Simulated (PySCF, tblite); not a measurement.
# C4H6: protonation

Wanted: protonation for C4H6 (`C1=CCC1`).

Computed with tblite 0.8.0 and PySCF 2.14.0 and routines of our own; the level stands in each step. Atoms count from 0.

### 1 The starting structure

10 atoms, charge 0, multiplicity 1; geometry from: start built from the parent or by distance geometry.

### 2 Optimising the geometry with GFN2-xTB

What the job is given:

```
{"job": {"kind": "relax", "xc": "GFN2-xTB", "basis": "xTB"}, "charge": 0, "multiplicity": 1}
C      1.115600     0.287400    -0.089400
C      0.005400     1.059700    -0.213300
C     -0.946300    -0.048400     0.020300
C      0.237800    -0.876900     0.116000
H      2.155600     0.430000    -0.119300
H     -0.127800     2.130600    -0.380700
H     -1.586600     0.141000     0.899700
H     -1.606700    -0.161600    -0.854500
H      0.413100    -1.695400    -0.624200
H      0.357600    -1.257000     1.200300
```

The run is started by

```bash
> OMP_NUM_THREADS=1 python redox_run.py task.json out
```

The driver reads the jobs from task.json and runs them one after another.

Log:

```text
step      E/eV     max force
  0    -314.05625    5.219
  1    -314.40033    1.429
  2    -314.43758    0.872
  3    -314.46204    0.493
  4    -314.48358    0.400
  5    -314.49829    0.293
  6    -314.50144    0.183
  7    -314.50374    0.109
  8    -314.50486    0.089
  9    -314.50579    0.093
 10    -314.50653    0.080
 11    -314.50723    0.067
 12    -314.50768    0.052
 13    -314.50788    0.025
 14    -314.50795    0.018
 15    -314.50799    0.019
 16    -314.50804    0.023
 17    -314.50810    0.023
 18    -314.50814    0.020
 19    -314.50817    0.016
 20    -314.50820    0.016
 21    -314.50822    0.016
 22    -314.50824    0.015
 23    -314.50826    0.011
 24    -314.50828    0.013
 25    -314.50829    0.015
 26    -314.50831    0.013
 27    -314.50833    0.012
 28    -314.50834    0.013
 29    -314.50836    0.013
 30    -314.50837    0.009
```

Relaxation path:

```tsv
step	energy from step 0 (eV)	largest force (eV/Å)
0	0.0000	5.2189
1	-0.3441	1.4289
2	-0.3813	0.8724
3	-0.4058	0.4933
4	-0.4273	0.4003
5	-0.4420	0.2931
6	-0.4452	0.1832
7	-0.4475	0.1089
8	-0.4486	0.0888
9	-0.4495	0.0931
10	-0.4503	0.0802
11	-0.4510	0.0670
12	-0.4514	0.0522
13	-0.4516	0.0255
14	-0.4517	0.0179
15	-0.4517	0.0186
16	-0.4518	0.0232
17	-0.4519	0.0227
18	-0.4519	0.0200
19	-0.4519	0.0161
20	-0.4520	0.0158
21	-0.4520	0.0160
22	-0.4520	0.0153
23	-0.4520	0.0112
24	-0.4520	0.0132
25	-0.4520	0.0147
26	-0.4521	0.0135
27	-0.4521	0.0117
28	-0.4521	0.0126
29	-0.4521	0.0132
30	-0.4521	0.0091
```

Close pairs (by a distance rule), those that changed most:

```tsv
bond	before (Å)	after (Å)	change (Å)
C2–C3	1.448	1.551	+0.103
C3–H9	1.155	1.089	-0.066
C0–C3	1.473	1.503	+0.031
C0–C1	1.358	1.329	-0.029
C3–H8	1.117	1.089	-0.028
C0–H4	1.050	1.075	+0.025
C1–C2	1.479	1.503	+0.024
C1–H5	1.092	1.075	-0.017
```

The end geometry stands in the next job.

### 3 Infrared spectrum with GFN2-xTB

What the job is given:

```
{"job": {"kind": "ir", "xc": "GFN2-xTB", "basis": "xTB"}, "charge": 0, "multiplicity": 1}
C      1.088274     0.319816    -0.077734
C      0.033032     1.115096    -0.217304
C     -0.966035     0.013643     0.004182
C      0.265716    -0.914328     0.167780
H      2.152556     0.464727    -0.118966
H     -0.100790     2.162878    -0.416960
H     -1.583725     0.116474     0.895243
H     -1.602797    -0.216364    -0.848947
H      0.356157    -1.693154    -0.588041
H      0.375379    -1.359480     1.155691
```

Log:

```text
mode    cm-1     km/mol
  1     318.9      0.00
  2     696.3     24.58
  3     819.9      0.01
  4     864.9      3.29
  5     868.1      3.55
  6     964.2      6.05
  7     986.0      0.00
  8    1004.7      0.00
  9    1032.5      0.01
 10    1063.7      1.14
 11    1128.2      0.00
 12    1171.1      3.74
 13    1198.4      3.82
 14    1208.9      2.05
 15    1267.6      0.80
 16    1451.3      0.01
 17    1466.1      1.54
 18    1661.6      2.58
 19    2977.2      0.01
 20    2996.5     79.47
 21    3000.3     49.84
 22    3002.2     45.67
 23    3110.4     40.95
 24    3129.7     70.84
ZPE 223.634  H(298)-E 236.139  G(298)-E 158.139 kJ/mol  S 261.61 J/(mol K)
```

The strongest bands and the atoms that carry them (share of the mass-weighted mode):

```tsv
cm⁻¹	km/mol	atoms
696	24.6	H4 21 %, H5 21 %, H8 13 %, H9 13 %
964	6.0	H5 20 %, H4 20 %, C2 13 %, C3 13 %
1198	3.8	H5 14 %, H4 14 %, H9 11 %, H8 11 %
2996	79.5	H9 26 %, H7 25 %, H8 20 %, H6 20 %
3000	49.8	H6 32 %, H7 26 %, H8 21 %, H9 16 %
3002	45.7	H8 30 %, H9 28 %, H6 19 %, H7 19 %
3110	41.0	H5 49 %, H4 44 %
3130	70.8	H4 48 %, H5 43 %
```

### 4 Optimising the geometry at PBE0-D3(BJ)/def2-SVP

Settings changed since step 3:

```diff
@@ -1,2 +1,2 @@
-{"job": {"kind": "ir", "xc": "GFN2-xTB", "basis": "xTB"}, "charge": 0, "multiplicity": 1}
+{"job": {"xc": "PBE0", "basis": "def2-SVP", "d3": "d3bj", "grid": 1, "kind": "geom"}, "charge": 0, "multiplicity": 1}
 C      1.088274     0.319816    -0.077734
```

Log:

```text
step   0  E = -155.67463556  max force = 0.013600
step   1  E = -155.67597160  max force = 0.002580
step   2  E = -155.67598529  max force = 0.000093
optimisation converged
```

Wall time 5.6 s (1 thread of Arm Neoverse V1, shared host).

Step by step:

```tsv
step	energy from step 0 (eV)	largest force component (eV/Å)
0	0.0000	0.6993
1	-0.0364	0.1327
2	-0.0367	0.0048
```

Distances of close pairs at the start and the end, largest changes first:

```tsv
bond	before (Å)	after (Å)	change (Å)
C0–H4	1.075	1.094	+0.019
C1–H5	1.075	1.094	+0.019
C3–H8	1.089	1.103	+0.014
C2–H6	1.089	1.103	+0.014
C3–H9	1.089	1.103	+0.014
C2–H7	1.089	1.103	+0.014
C0–C1	1.329	1.342	+0.013
C2–C3	1.551	1.558	+0.007
```

The final coordinates are the input of the step that follows.

```tsv
at the end point	value
point group (found at 0.08 Å tolerance)	C2v
rotational constants (GHz, main isotopes)	12.983, 12.327, 6.877
dipole moment (D)	0.17
```

### 5 Harmonic vibrations (C4H6): PBE0-D3(BJ)/def2-SVP

What the job is given:

```
{"job": {"xc": "PBE0", "basis": "def2-SVP", "d3": "d3bj", "grid": 2, "kind": "hessian"}, "charge": 0, "multiplicity": 1}
C      1.097040     0.317843    -0.077443
C      0.032481     1.122194    -0.220661
C     -0.969803     0.016078     0.003484
C      0.266432    -0.918039     0.169239
H      2.177551     0.482407    -0.121157
H     -0.083160     2.190497    -0.425141
H     -1.601950     0.114406     0.901926
H     -1.621869    -0.223427    -0.853205
H      0.351906    -1.714347    -0.589138
H      0.371707    -1.377906     1.166206
```

Log:

```text
coarse grid: 8064 points
cycle   1  E = -155.6276700665  dE =  4.151e-01  |g| = 2.828e-01  |ddm| = 3.251e+00
cycle   2  E = -155.6241867958  dE =  3.483e-03  |g| = 3.167e-01  |ddm| = 6.713e-01
cycle   3  E = -155.6510579617  dE = -2.687e-02  |g| = 1.811e-02  |ddm| = 3.511e-01
cycle   4  E = -155.6511234313  dE = -6.547e-05  |g| = 6.412e-03  |ddm| = 2.224e-02
cycle   5  E = -155.6511318011  dE = -8.370e-06  |g| = 2.789e-03  |ddm| = 8.954e-03
final grid: 77064 points
cycle   6  E = -155.6759883366  dE = -1.259e-05  |g| = 7.206e-03  |ddm| = 2.243e-02
cycle   7  E = -155.6759828535  dE =  5.483e-06  |g| = 8.660e-03  |ddm| = 1.544e-02
cycle   8  E = -155.6760022060  dE = -1.935e-05  |g| = 1.985e-04  |ddm| = 8.135e-03
cycle   9  E = -155.6760022154  dE = -9.440e-09  |g| = 3.398e-05  |ddm| = 2.865e-04
cycle  10  E = -155.6760022156  dE = -1.862e-10  |g| = 2.291e-05  |ddm| = 6.116e-05
cycle  11  E = -155.6760022157  dE = -1.371e-10  |g| = 2.900e-06  |ddm| = 2.882e-05
cycle  12  E = -155.6760022157  dE = -1.080e-12  |g| = 9.491e-07  |ddm| = 3.551e-06
converged SCF energy = -155.6760022157

mode    cm-1
  1     319.8
  2     647.7
  3     860.5
  4     869.2
  5     921.6
  6     927.5
  7     951.4
  8    1008.7
  9    1035.3
 10    1093.9
 11    1153.4
 12    1164.1
 13    1224.9
 14    1230.9
 15    1336.6
 16    1434.1
 17    1462.2
 18    1673.3
 19    3061.5
 20    3067.0
 21    3117.4
 22    3127.0
 23    3200.3
 24    3232.7
ZPE 228.015  H(298)-E 240.516  G(298)-E 162.461 kJ/mol  S 261.80 J/(mol K)
```

It took 66 s on 1 thread of Arm Neoverse V1, shared host; peak memory 1.3 GiB.

Zero-point energy 228.01 kJ/mol (xTB gave 223.63).

### 6 Single point (C₄H₆): wB97X-D3(BJ)/def2-TZVP

Geometry: PBE0-D3(BJ)/def2-SVP.

Settings changed since step 5:

```diff
@@ -1,2 +1,2 @@
-{"job": {"xc": "PBE0", "basis": "def2-SVP", "d3": "d3bj", "grid": 2, "kind": "hessian"}, "charge": 0, "multiplicity": 1}
+{"job": {"kind": "sp", "xc": "wB97X", "basis": "def2-TZVP", "d3": "d3bj", "grid": 2}, "charge": 0, "multiplicity": 1}
 C      1.097040     0.317843    -0.077443
```

Log:

```text
coarse grid: 8064 points
cycle   1  E = -156.1114453664  dE =  6.570e-01  |g| = 1.993e-01  |ddm| = 2.237e+00
cycle   2  E = -156.1219700656  dE = -1.052e-02  |g| = 9.440e-02  |ddm| = 2.221e-01
cycle   3  E = -156.1240253705  dE = -2.055e-03  |g| = 3.343e-02  |ddm| = 1.243e-01
cycle   4  E = -156.1243399562  dE = -3.146e-04  |g| = 3.107e-03  |ddm| = 3.420e-02
cycle   5  E = -156.1243445507  dE = -4.595e-06  |g| = 1.368e-03  |ddm| = 8.264e-03
final grid: 77064 points
cycle   6  E = -156.1119081035  dE = -3.212e-05  |g| = 2.630e-03  |ddm| = 4.471e-02
cycle   7  E = -156.1119090357  dE = -9.322e-07  |g| = 1.898e-03  |ddm| = 4.524e-03
cycle   8  E = -156.1119098594  dE = -8.237e-07  |g| = 1.781e-04  |ddm| = 1.262e-03
cycle   9  E = -156.1119098712  dE = -1.185e-08  |g| = 2.577e-05  |ddm| = 4.700e-04
cycle  10  E = -156.1119098716  dE = -3.597e-10  |g| = 7.759e-06  |ddm| = 9.421e-05
converged SCF energy = -156.1119098716
```

Run time: 4.3 s. Hardware: 1 thread of Arm Neoverse V1, shared host; peak memory 0.59 GiB.

### 7 Geometry optimisation with GFN2-xTB

This step treats C4H7+, `[CH+]1CCC1`.

What the job is given:

```
{"job": {"kind": "relax", "xc": "GFN2-xTB", "basis": "xTB"}, "charge": 1, "multiplicity": 1}
C      1.113300     0.311700    -0.082700
C      0.021800     1.130800    -0.243700
C     -0.952400     0.008500     0.006700
C      0.263900    -0.903400     0.148600
H      2.174300     0.478600    -0.109800
H     -0.094200     2.188800    -0.433900
H     -1.601500     0.120200     0.890900
H     -1.610400    -0.214400    -0.848200
H      0.360900    -1.721200    -0.590400
H      0.362300    -1.380600     1.171500
H      1.231500     0.092200    -1.111200
```

Log:

```text
step      E/eV     max force
  0    -314.78279    2.771
  1    -315.04566    1.717
  2    -315.20797    1.299
  3    -315.35882    1.236
  4    -315.43785    1.067
  5    -315.49817    0.664
  6    -315.53282    0.575
  7    -315.56124    0.496
  8    -315.59061    0.505
  9    -315.61701    0.465
 10    -315.63785    0.389
 11    -315.65347    0.382
 12    -315.66477    0.273
 13    -315.67123    0.179
 14    -315.67446    0.161
 15    -315.67684    0.156
 16    -315.67934    0.153
 17    -315.68169    0.112
 18    -315.68337    0.102
 19    -315.68454    0.091
 20    -315.68562    0.100
 21    -315.68674    0.099
 22    -315.68774    0.076
 23    -315.68851    0.067
 24    -315.68915    0.070
 25    -315.68975    0.059
 26    -315.69030    0.065
 27    -315.69074    0.058
 28    -315.69112    0.059
 29    -315.69152    0.065
 30    -315.69200    0.063
 31    -315.69257    0.093
 32    -315.69332    0.115
 33    -315.69439    0.113
 34    -315.69591    0.138
 35    -315.69763    0.117
 36    -315.69896    0.082
 37    -315.69960    0.064
 38    -315.69999    0.058
 39    -315.70044    0.067
 40    -315.70089    0.047
 41    -315.70115    0.040
 42    -315.70125    0.020
 43    -315.70131    0.022
 44    -315.70138    0.020
 45    -315.70146    0.018
 46    -315.70152    0.016
 47    -315.70156    0.015
 48    -315.70160    0.020
 49    -315.70163    0.018
 50    -315.70166    0.013
 51    -315.70167    0.010
```

Along the way: (not every step is listed)

```tsv
step	energy from step 0 (eV)	largest force (eV/Å)
0	0.0000	2.7713
1	-0.2629	1.7173
2	-0.4252	1.2991
3	-0.5760	1.2358
4	-0.6551	1.0665
5	-0.7154	0.6636
6	-0.7500	0.5753
7	-0.7785	0.4964
8	-0.8078	0.5055
11	-0.8707	0.3815
14	-0.8917	0.1614
17	-0.8989	0.1121
20	-0.9028	0.0998
23	-0.9057	0.0675
26	-0.9075	0.0648
29	-0.9087	0.0653
32	-0.9105	0.1153
35	-0.9148	0.1175
38	-0.9172	0.0584
41	-0.9184	0.0399
44	-0.9186	0.0199
46	-0.9187	0.0162
47	-0.9188	0.0147
48	-0.9188	0.0197
49	-0.9188	0.0181
50	-0.9189	0.0127
51	-0.9189	0.0099
```

Close pairs (by a distance rule), those that changed most:

```tsv
bond	before (Å)	after (Å)	change (Å)
C1–C2	1.507	1.437	-0.070
C0–C1	1.374	1.437	+0.063
C3–H9	1.133	1.087	-0.046
C0–H10	1.058	1.099	+0.041
C0–C3	1.500	1.536	+0.035
C0–H4	1.074	1.098	+0.024
C3–H8	1.106	1.087	-0.020
C2–C3	1.527	1.536	+0.009
```

The final coordinates are the input of the step that follows.

(Part 1 of 2 ends here.)
